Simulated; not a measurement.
Consider the isomerisation: `O/C=C(/F)Cl` → `F[C@H]1O[C@@H]1Cl`.

Calculated with an electronic-structure code (gas phase, PBE0-D4/def2-TZVP geometries, no zero-point term in ΔE). CCSD(T)/CBS adds triple-zeta CCSD(T) − MP2 to the extrapolated MP2 energy (def2 sets, frozen cores). DFT in def2-TZVPP. B3LYP here is the variant with VWN-RPA as its local correlation; programs differ in this. One conformer a species, not always the lowest.

CCSD(T)/CBS gives +26.0 kJ/mol.

Question: Another level gave +18.9 kJ/mol. Which?
A. B3LYP/def2-TZVPP
B. PBE-QIDH/def2-TZVPP
C. LDA (SPW92)/def2-TZVPP
D. PBE0-D4/def2-TZVPP

Answer: D. PBE0-D4 18.9, LDA (SPW92) 25.9, B3LYP 31.5, PBE-QIDH 14.3 kJ/mol.

Largest T1 diagnostic among the species: 0.012.

Leaving LDA and LC-ωPBE aside and taking each functional with its dispersion term where it has one, the values, not all of them listed here, spread over 25.7 kJ/mol, from ωB97X-V to BLYP-D4. LDA lies +3.7 kJ/mol from PBE without D4. From PBE to PBE0 (25 % exact exchange), in def2-TZVPP and without D4, ΔE moves by −4.0 kJ/mol. At CCSD(T), def2-SVP lies −7.8 kJ/mol from the extrapolated value and def2-TZVPP −4.7 kJ/mol.

CCSD(T)/CBS has its own doubt, a few kJ/mol and more with outer-core shells, so smaller differences from it don't rank the levels.

Wall times of runs on species here (7 atoms): BLYP-D4/def2-TZVPP single point (2 runs), 1.6 to 2.5 s each; PBE0-D4/def2-TZVP vibrational analysis (2 runs), 95 s to 2.1 min each. They ran on 2 threads of Arm Neoverse V1 or Intel Xeon Platinum 8375C. The hosts were shared with other jobs. The program was a development build.
